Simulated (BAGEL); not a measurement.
**NEVPT2(7,7)/cc-pVTZ (density fitting with cc-pvqz-jkfit) run of CH3 (methyl radical)**

Aim: the energy change on altering one bond length of CH3 (methyl radical) at NEVPT2(7,7)/cc-pVTZ (density fitting with cc-pvqz-jkfit), from 2 runs. 

Program for the calculation: BAGEL 1.2.2.

## 1. The system as given

CH3 has 4 atoms, charge 0, and is taken as a doublet. SMILES: `[CH3]`. Geometry: relaxed at PBE0-D4/def2-TZVP.

Bond lengths: C1–H2 1.080 Å, C1–H3 1.080 Å, C1–H4 1.080 Å. Angles: H2–C1–H3 120.0°, H2–C1–H4 120.0°, H3–C1–H4 120.0°.

## 2. A single-point energy at NEVPT2(7,7)/cc-pVTZ (density fitting with cc-pvqz-jkfit)

The input, calc.json:

```json
{ "bagel" : [

{
  "title" : "molecule",
  "basis" : "cc-pvtz.json",
  "df_basis" : "cc-pvqz-jkfit",
  "angstrom" : true,
  "geometry" : [
    { "atom" : "C", "xyz" : [       0.000000,       0.000000,       0.000000 ] },
    { "atom" : "H", "xyz" : [       0.091200,       0.901900,       0.587200 ] },
    { "atom" : "H", "xyz" : [      -0.883200,      -0.167600,      -0.598700 ] },
    { "atom" : "H", "xyz" : [       0.792000,      -0.734300,       0.011400 ] }
  ]
},

{
  "title" : "hf",
  "charge" : 1
},

{
  "title" : "casscf",
  "nstate" : 1,
  "nact" : 7,
  "nclosed" : 1,
  "nspin" : 1,
  "maxiter" : 200,
  "natocc" : true
},

{
  "title" : "nevpt2",
  "nstate" : 1,
  "nact" : 7,
  "nclosed" : 1,
  "nspin" : 1,
  "maxiter" : 200,
  "natocc" : true,
  "ncore" : 1
}

]}
```

The basis set cc-pVTZ is read from a file made from the Basis Set Exchange's data (not shown).

On the command line:

```console
$ BAGEL_NUM_THREADS=1 BAGEL calc.json > calc.out
```

Output:

```text
* using 1 threads per process

  ===============================================================
  ===============================================================

  *** Geometry ***

  { "atom" : "C", "xyz" : [      0.000000,      0.000000,      0.000000 ] },
  { "atom" : "H", "xyz" : [      0.172343,      1.704344,      1.109647 ] },
  { "atom" : "H", "xyz" : [     -1.669006,     -0.316718,     -1.131379 ] },
  { "atom" : "H", "xyz" : [      1.496663,     -1.387626,      0.021543 ] },

  Number of auxiliary basis functions:      259

  Since a DF basis is specified, we compute 2- and 3-index integrals:
    o Being stored without compression. Storage requirement is 0.011 GB

  Number of basis functions:       72
  Number of electrons      :        9

    * METHOD: MOLECULE                             0.10

  *** RHF ***

  === Nuclear Repulsion ===
     9.6675853784

      * DIIS with orbital gradients will be used.

  === RHF iteration (cc-pvtz.json) ===
      0        -39.21248720          0.01249160           0.02
      1        -39.24578213          0.00330718           0.02
      2        -39.24771009          0.00050752           0.01
      3        -39.24775284          0.00009899           0.01
      4        -39.24775425          0.00001131           0.03
      5        -39.24775426          0.00000156           0.02
      6        -39.24775426          0.00000009           0.02
      7        -39.24775426          0.00000001           0.02
    * SCF iteration converged.

    * Permanent dipole moment:
           (    0.000003,     0.000007,     0.000005) a.u.

    * METHOD: HF                                   0.23

  ---------------------------
      CASSCF calculation
  ---------------------------

    * nstate   :      1
    * nclosed  :      1
    * nact     :      7
    * nvirt    :     64
  === CASSCF iteration (cc-pvtz.json) ===

    * Using the second-order algorithm

      0  0       -39.56642180     1.50e-02      0.05

      1  0       -39.60959872     2.38e-03      0.22

      2  0       -39.63059369     9.32e-04      0.19

      3  0       -39.63226562     3.70e-04      0.15

      4  0       -39.63230732     9.97e-05      0.15

      5  0       -39.63230938     2.47e-05      0.16

      6  0       -39.63230951     5.96e-06      0.15

      7  0       -39.63230952     1.40e-06      0.20

      8  0       -39.63230952     3.22e-07      0.19

      9  0       -39.63230952     7.27e-08      0.15

     10  0       -39.63230952     1.65e-08      0.15

     11  0       -39.63230952     4.13e-09      0.13

    * Second-order optimization converged. *

     guess   0:   closed 111....              open ...1...

  === FCI iteration ===

      0  0       -39.57216442     9.72e-03      0.00
      1  0       -39.62914618     2.57e-03      0.00
      2  0       -39.63215700     5.74e-04      0.00
      3  0       -39.63229968     1.35e-04      0.00
      4  0       -39.63230908     3.17e-05      0.00
      5  0       -39.63230952     3.64e-06      0.00
      6  0       -39.63230952     3.97e-07      0.00
      7  0       -39.63230952     7.05e-08      0.00
      8  0       -39.63230952     1.27e-08      0.00
      9  0       -39.63230952     2.11e-09      0.00
     10  0       -39.63230952     3.31e-10      0.00
     11  0 *     -39.63230952     6.60e-11      0.00

     * ci vector, state   0, <S^2> = 0.7500
       222a...    -0.9830751430
       22.a.2.    -0.0600232583
       2.2a..2    -0.0600216732
       a22ba..     0.0525427665

    * METHOD: CASSCF                               1.95

    * freezing 1 orbital

  === DF-NEVPT2 calculation ===

    * 3-index integral transformation done
    * assembly done

      NEVPT2 correlation energy:   -0.1016718657      0.07

          (+0)      0.0000000000
          (+0)'     0.0000000000
          (+1)      0.0000000000
          (+1)'     0.0000000000
          (+2)      0.0000000000
          (-1)      0.0000000000
          (-1)'    -0.0391981546
          (-2)     -0.0624737110

      NEVPT2 total energy:        -39.7339813881

    * METHOD: NEVPT2                               4.52

  ===============================================================
```

Wall time 7.2 s (1 thread of Arm Neoverse N1, shared host); peak memory 0.2 GiB.

## 3. The distorted shape, same level

The input, calc.json:

```json
{ "bagel" : [

{
  "title" : "molecule",
  "basis" : "cc-pvtz.json",
  "df_basis" : "cc-pvqz-jkfit",
  "angstrom" : true,
  "geometry" : [
    { "atom" : "C", "xyz" : [       0.706523,       0.134073,       0.478935 ] },
    { "atom" : "H", "xyz" : [       0.797723,       1.035973,       1.066135 ] },
    { "atom" : "H", "xyz" : [      -0.883200,      -0.167600,      -0.598700 ] },
    { "atom" : "H", "xyz" : [       1.498523,      -0.600227,       0.490335 ] }
  ]
},

{ "title" : "hf", "charge" : 1 },

{ "title" : "casscf", "nstate" : 1, "nact" : 7, "nclosed" : 1, "nspin" : 1, "maxiter" : 200, "natocc" : true },

{ "title" : "nevpt2", "nstate" : 1, "nact" : 7, "nclosed" : 1, "nspin" : 1, "maxiter" : 200, "natocc" : true, "ncore" : 1 }

]}
```

The basis set cc-pVTZ is read from a file made from the Basis Set Exchange's data (not shown).

On the command line:

```console
$ BAGEL_NUM_THREADS=1 BAGEL calc.json > calc.out
```

Output:

```text
* using 1 threads per process

  ===============================================================
  ===============================================================

  *** Geometry ***

  { "atom" : "C", "xyz" : [      1.335135,      0.253361,      0.905056 ] },
  { "atom" : "H", "xyz" : [      1.507478,      1.957705,      2.014703 ] },
  { "atom" : "H", "xyz" : [     -1.669006,     -0.316718,     -1.131379 ] },
  { "atom" : "H", "xyz" : [      2.831798,     -1.134265,      0.926599 ] },

  Number of auxiliary basis functions:      259

  Since a DF basis is specified, we compute 2- and 3-index integrals:
    o Being stored without compression. Storage requirement is 0.011 GB

  Number of basis functions:       72
  Number of electrons      :        9

    * METHOD: MOLECULE                             0.09

  *** RHF ***

  === Nuclear Repulsion ===
     8.1940871830

      * DIIS with orbital gradients will be used.

  === RHF iteration (cc-pvtz.json) ===
      0        -39.06193910          0.01131286           0.01
      1        -39.09447495          0.00348257           0.01
      2        -39.09694499          0.00103565           0.01
      3        -39.09718884          0.00010228           0.01
      4        -39.09719237          0.00001538           0.01
      5        -39.09719246          0.00000369           0.01
      6        -39.09719246          0.00000033           0.01
      7        -39.09719246          0.00000005           0.01
      8        -39.09719246          0.00000001           0.01
    * SCF iteration converged.

    * Permanent dipole moment:
           (    0.455529,     0.086446,     0.308809) a.u.

    * METHOD: HF                                   0.13

  ---------------------------
      CASSCF calculation
  ---------------------------

    * nstate   :      1
    * nclosed  :      1
    * nact     :      7
    * nvirt    :     64
  === CASSCF iteration (cc-pvtz.json) ===

    * Using the second-order algorithm

      0  0       -39.45503712     1.26e-02      0.03

      1  0       -39.49430657     2.68e-03      0.14

      2  0       -39.51540030     1.19e-03      0.13

      3  0       -39.51655357     2.59e-04      0.13

      4  0       -39.51658179     7.08e-05      0.13

      5  0       -39.51658363     1.96e-05      0.13

      6  0       -39.51658378     5.50e-06      0.13

      7  0       -39.51658379     1.56e-06      0.13

      8  0       -39.51658379     4.50e-07      0.13

      9  0       -39.51658379     1.31e-07      0.13

     10  0       -39.51658379     3.83e-08      0.12

     11  0       -39.51658379     1.13e-08      0.12

     12  0       -39.51658379     3.37e-09      0.11

    * Second-order optimization converged. *

     guess   0:   closed 111....              open ...1...

  === FCI iteration ===

      0  0       -39.41154007     9.68e-03      0.00
      1  0       -39.50499574     4.00e-03      0.00
      2  0       -39.51563511     1.16e-03      0.00
      3  0       -39.51643524     3.54e-04      0.00
      4  0       -39.51654957     1.73e-04      0.00
      5  0       -39.51658049     7.00e-05      0.00
      6  0       -39.51658360     1.63e-05      0.00
      7  0       -39.51658378     4.69e-06      0.00
      8  0       -39.51658379     1.03e-06      0.00
      9  0       -39.51658379     2.47e-07      0.00
     10  0       -39.51658379     6.19e-08      0.00
     11  0       -39.51658379     1.33e-08      0.00
     12  0       -39.51658379     3.02e-09      0.00
     13  0       -39.51658379     6.96e-10      0.00
     14  0       -39.51658379     1.71e-10      0.00
     15  0 *     -39.51658379     6.47e-11      0.00

     * ci vector, state   0, <S^2> = 0.7500
       222a...    -0.9227617080
       22.a2..    -0.2921977257
       22aba..    -0.1571801396
       22baa..    -0.0789214208
       22aab..    -0.0782587188
       2.2a..2    -0.0588647349

    * METHOD: CASSCF                               1.59

    * freezing 1 orbital

  === DF-NEVPT2 calculation ===

    * 3-index integral transformation done
    * assembly done

      NEVPT2 correlation energy:   -0.0904706186      0.06

          (+0)      0.0000000000
          (+0)'     0.0000000000
          (+1)      0.0000000000
          (+1)'     0.0000000000
          (+2)      0.0000000000
          (-1)      0.0000000000
          (-1)'    -0.0389093343
          (-2)     -0.0515612843

      NEVPT2 total energy:        -39.6070544130

    * METHOD: NEVPT2                               2.92

  ===============================================================
```

Run time: 5.1 s. Hardware: 1 thread of Arm Neoverse N1, shared host; peak memory 0.2 GiB.

## 4. Results

At NEVPT2(7,7)/cc-pVTZ (density fitting with cc-pvqz-jkfit), 1 core orbital frozen:

| quantity | value |
| --- | --- |
| first shape: total energy | -39.73398 Eh |
| distorted shape: total energy | -39.60705 Eh |
| energy change with the C1–H3 bond stretched from 1.080 to 1.944 Å | 3.454 eV |

In words: With the C1–H3 bond stretched from 1.080 to 1.944 Å the energy rises by 3.45 eV (333 kJ/mol). The first shape isn't relaxed at this level, so the change isn't measured from a minimum. 
